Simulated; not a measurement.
Program: an electronic-structure code.

Input file:

```yaml
crystal:
  periodic: [false, false, false]
  atoms:
    - { symbol: Si, position_ang: [-0.111165, 0.286653, -0.119315] }
    - { symbol: H, position_ang: [-0.105425, 0.395941, 1.369991] }
    - { symbol: H, position_ang: [1.292127, 0.392333, -0.596106] }
    - { symbol: H, position_ang: [-0.869508, 1.46309, -0.632713] }
    - { symbol: Si, position_ang: [-1.118364, -1.731064, -0.799939] }
    - { symbol: H, position_ang: [-1.810258, -2.377507, 0.351351] }
    - { symbol: H, position_ang: [-2.145702, -1.466741, -1.847765] }
    - { symbol: H, position_ang: [-0.124732, -2.684806, -1.354233] }
    - { symbol: F, position_ang: [1.203376, -2.190814, 1.294849] }
    - { symbol: H, position_ang: [0.692152, -1.881184, 2.016182] }
basis:
  gaussian: { orbitals: "6-31G*" }
hamiltonian:
  xc: b3lyp
neb:
  order_check: false
  images: 8
  f_tol: 0.03
  max_iterations: 8
  climbing: false
  final_atoms:
    - { symbol: Si, position_ang: [0.02976003, 0.0585498, -0.6178752] }
    - { symbol: H, position_ang: [0.90017518, -1.5595458, 3.72934227] }
    - { symbol: H, position_ang: [1.0759831, 0.29458642, -1.65178629] }
    - { symbol: H, position_ang: [-0.82723598, 1.27342105, -0.52268024] }
    - { symbol: Si, position_ang: [-1.26471654, -1.81923494, -1.17489188] }
    - { symbol: H, position_ang: [-2.32594593, -2.07070931, -0.16191601] }
    - { symbol: H, position_ang: [-1.91731449, -1.55183671, -2.48883565] }
    - { symbol: H, position_ang: [-0.42376244, -3.04064462, -1.30482476] }
    - { symbol: F, position_ang: [0.77210892, -0.15002359, 0.81239651] }
    - { symbol: H, position_ang: [0.88344915, -1.2286613, 3.06337325] }
  initial_path:
    images:
      - { positions_ang: [[-0.111165, 0.286653, -0.119315], [-0.105425, 0.395941, 1.369991], [1.292127, 0.392333, -0.596106], [-0.869508, 1.46309, -0.632713], [-1.118364, -1.731064, -0.799939], [-1.810258, -2.377507, 0.351351], [-2.145702, -1.466741, -1.847765], [-0.124732, -2.684806, -1.354233], [1.203376, -2.190814, 1.294849], [0.692152, -1.881184, 2.016182]] }
      - { positions_ang: [[-0.08753852, 0.22320062, -0.09043683], [-0.08051106, 0.30304396, 1.47009326], [1.30916763, 0.30838054, -0.57123686], [-0.8322283, 1.40352445, -0.59341197], [-1.10223945, -1.74775893, -0.7877939], [-1.78409058, -2.4040566, 0.35473735], [-2.12529495, -1.45496137, -1.82064608], [-0.1141638, -2.68796033, -1.35879745], [1.09389596, -2.07123159, 1.13619938], [0.62550407, -1.66627974, 1.9435951]] }
      - { positions_ang: [[-0.06391204, 0.15974823, -0.06155866], [-0.05559711, 0.21014691, 1.57019552], [1.32620827, 0.22442808, -0.54636772], [-0.79494861, 1.3439589, -0.55411093], [-1.0861149, -1.76445386, -0.77564881], [-1.75792316, -2.43060619, 0.35812369], [-2.10488791, -1.44318175, -1.79352715], [-0.1035956, -2.69111467, -1.36336189], [0.98441592, -1.95164918, 0.97754976], [0.55885613, -1.45137547, 1.8710082]] }
      - { positions_ang: [[-0.04028556, 0.09629585, -0.03268049], [-0.03068317, 0.11724987, 1.67029777], [1.3432489, 0.14047562, -0.52149859], [-0.75766891, 1.28439335, -0.5148099], [-1.06999035, -1.78114879, -0.76350371], [-1.73175574, -2.45715579, 0.36151004], [-2.08448086, -1.43140212, -1.76640823], [-0.0930274, -2.694269, -1.36792634], [0.87493588, -1.83206677, 0.81890014], [0.4922082, -1.23647121, 1.7984213]] }
      - { positions_ang: [[-0.01665908, 0.03284347, -0.00380232], [-0.00576922, 0.02435282, 1.77040003], [1.36028954, 0.05652315, -0.49662945], [-0.72038922, 1.2248278, -0.47550887], [-1.05386579, -1.79784372, -0.75135862], [-1.70558832, -2.48370538, 0.36489639], [-2.06407382, -1.4196225, -1.7392893], [-0.0824592, -2.69742334, -1.37249079], [0.76545585, -1.71248435, 0.66025052], [0.42556026, -1.02156694, 1.7258344]] }
      - { positions_ang: [[-0.00100074, 0.00749867, -0.0591979], [0.10596413, -0.19292349, 2.03255017], [1.33627355, 0.04566242, -0.61392726], [-0.71569232, 1.20375347, -0.46328301], [-1.07012719, -1.80764049, -0.79302005], [-1.76288698, -2.44961675, 0.30786672], [-2.03869743, -1.42907758, -1.81051937], [-0.11568481, -2.73696096, -1.36700098], [0.71753728, -1.48572986, 0.60664469], [0.4468155, -0.94906442, 1.84218899]] }
      - { positions_ang: [[0.00668945, 0.02026145, -0.19886722], [0.30451689, -0.53457907, 2.4567482], [1.27120094, 0.10789342, -0.87339202], [-0.74357824, 1.22117036, -0.47813231], [-1.11877453, -1.8105391, -0.88848801], [-1.90365172, -2.35488989, 0.19042103], [-2.00835169, -1.45976736, -1.98009844], [-0.19270421, -2.81288188, -1.35145693], [0.73118019, -1.1518033, 0.65808265], [0.55597391, -1.01896364, 2.14748505]] }
      - { positions_ang: [[0.01437964, 0.03302423, -0.33853655], [0.50306965, -0.87623465, 2.88094622], [1.20612832, 0.17012442, -1.13285678], [-0.77146415, 1.23858726, -0.49298162], [-1.16742186, -1.81343772, -0.98395597], [-2.04441645, -2.26016303, 0.07297535], [-1.97800596, -1.49045714, -2.14967751], [-0.26972362, -2.88880279, -1.33591287], [0.7448231, -0.81787673, 0.7095206], [0.66513233, -1.08886286, 2.45278112]] }
      - { positions_ang: [[0.02206984, 0.04578702, -0.47820587], [0.70162242, -1.21789023, 3.30514425], [1.14105571, 0.23235542, -1.39232154], [-0.79935007, 1.25600416, -0.50783093], [-1.2160692, -1.81633633, -1.07942392], [-2.18518119, -2.16543617, -0.04447033], [-1.94766022, -1.52114693, -2.31925658], [-0.34674303, -2.9647237, -1.32036881], [0.75846601, -0.48395016, 0.76095856], [0.77429074, -1.15876208, 2.75807719]] }
      - { positions_ang: [[0.02976003, 0.0585498, -0.6178752], [0.90017518, -1.5595458, 3.72934227], [1.0759831, 0.29458642, -1.65178629], [-0.82723598, 1.27342105, -0.52268024], [-1.26471654, -1.81923494, -1.17489188], [-2.32594593, -2.07070931, -0.16191601], [-1.91731449, -1.55183671, -2.48883565], [-0.42376244, -3.04064462, -1.30482476], [0.77210892, -0.15002359, 0.81239651], [0.88344915, -1.2286613, 3.06337325]] }
  n_images: 5
```

Launched with:

```bash
$ dft run input.yaml --threads 1 --pin off --max-ram 2048MiB --backend cpu --events-out ev --progress --plain --runs-dir out
```

Q: Does this input run?

A: The program refused the input.

```
Error: YAML parse error: error: line 47 column 3: unknown field `n_images`, expected one of images, spring, climbing, order_check, relax_end_points, f_tol, exx_force_gate, max_iterations, max_displacement, density_extrapolation, optimiser, initial_path, freeze_fraction, magnetization_jump, magnetization_bend, levels_near_fermi, parallel_images, constraints, final_atoms
  --> <input>:47:3
   |
45 |       - { positions_ang: [[0.02206984, 0.04578702, -0.47820587], [0…
46 |       - { positions_ang: [[0.02976003, 0.0585498, -0.6178752], [0.9…
47 |   n_images: 5
   |   ^ unknown field `n_images`, expected one of images, spring, climbing, order_check, relax_end_points, f_tol, exx_force_gate, max_iterations, max_displacement, density_extrapolation, optimiser, initial_path, freeze_fraction, magnetization_jump, magnetization_bend, levels_near_fermi, parallel_images, constraints, final_atoms
```

Run time: the B3LYP/6-31G* path search behind this (10 atoms in its input) lasted 0.02 s of wall time on one thread of Arm Neoverse V1. The host was shared with other jobs. The program was a development build.
